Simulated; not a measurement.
Write a Python script for the DFT code, driven from Python that makes a rigid scan of one bond length of CH₆N₂O, SMILES NC(N)O. Settings (for the species named): MP2, def2-SVP basis, multiplicity 1.

The script reads `ch6n2o.xyz`:
```text
10

N    -1.13920    0.25940   -0.24740
C     0.12630   -0.20810   -0.21430
N     0.26380   -0.51040    1.14490
O     1.09630    0.81220   -0.56200
H    -1.25490    0.95080   -1.04820
H    -1.25240    0.89800    0.57700
H     0.29870   -1.07600   -0.85370
H     1.29440   -0.79690    1.28710
H    -0.30170   -1.28340    1.41490
H     0.95180    0.90320   -1.49530
```

Script `scan.py`:
```python
"""Potential curve of CH6N2O along one bond."""

import dft as az
import numpy as np

config = {
    "basis": "def2-SVP",
    "method": "mp2",
}

ch6n2o = az.Crystal.molecule_from_extxyz("ch6n2o.xyz")

symbols = [site.symbol for site in ch6n2o.cartesian_sites]
start = np.array([site.position_ang for site in ch6n2o.cartesian_sites])
axis = (start[2] - start[1]) / np.linalg.norm(start[2] - start[1])
moving = [2, 7, 8]
lengths, energies = [1.231, 1.287, 1.343, 1.399, 1.455, 1.511, 1.567, 1.651], []
for length in lengths:
    xyz = start.copy()
    xyz[moving] += (length - np.linalg.norm(start[2] - start[1])) * axis
    point = az.Crystal.molecule()
    for symbol, place in zip(symbols, xyz):
        point = point.atom(symbol, place.tolist())
    job = (
        point.calculation()
        .basis(gaussian=config["basis"])
        .correlation(config["method"])
    )
    summary = job.run(threads=1, backend="cpu").report
    energies.append(summary["free_energy_ev"])
    print(f"r = {length:6.3f} A  E = {energies[-1]:.5f} eV  <S^2> = {abs(summary['mean_field']['state']['spin_squared']):.3f}")

# quartic fit about the minimum
fit = np.polynomial.Polynomial.fit(lengths, np.array(energies) - min(energies), 4).convert()
roots = [r.real for r in fit.deriv().roots() if abs(r.imag) < 1e-9 and fit.deriv(2)(r.real) > 0]
r_e = min(roots, key=lambda r: abs(r - lengths[int(np.argmin(energies))]))
print(f"minimum of the fit at {r_e:.4f} A, force constant {fit.deriv(2)(r_e):.2f} eV/A^2")
```

```console
$ python scan.py
r =  1.231 A  E = -6137.29296 eV  <S^2> = 0.000
r =  1.287 A  E = -6137.98790 eV  <S^2> = 0.000
r =  1.343 A  E = -6138.40999 eV  <S^2> = 0.000
r =  1.399 A  E = -6138.62775 eV  <S^2> = 0.000
r =  1.455 A  E = -6138.69367 eV  <S^2> = 0.000
r =  1.511 A  E = -6138.64795 eV  <S^2> = 0.000
r =  1.567 A  E = -6138.52134 eV  <S^2> = 0.000
r =  1.651 A  E = -6138.22938 eV  <S^2> = 0.000
minimum of the fit at 1.4566 A, force constant 34.66 eV/A^2
```

What to keep in mind:
- Total energies depend on the basis set; only differences at equal settings carry meaning.
- The rest of the molecule is held rigid at a force-field or estimated start geometry, and the basis set is modest; single-reference methods fail as a bond breaks.
- The orbitals are restricted, so S² is zero by construction.
- S² is that of the Hartree-Fock reference.
- Timing: 11 s on 1 thread of Intel(R) Xeon(R) Platinum 8259CL CPU @ 2.50GHz (Skylake/Cascade Lake), with other jobs on the host, peak memory 0.25 GiB.
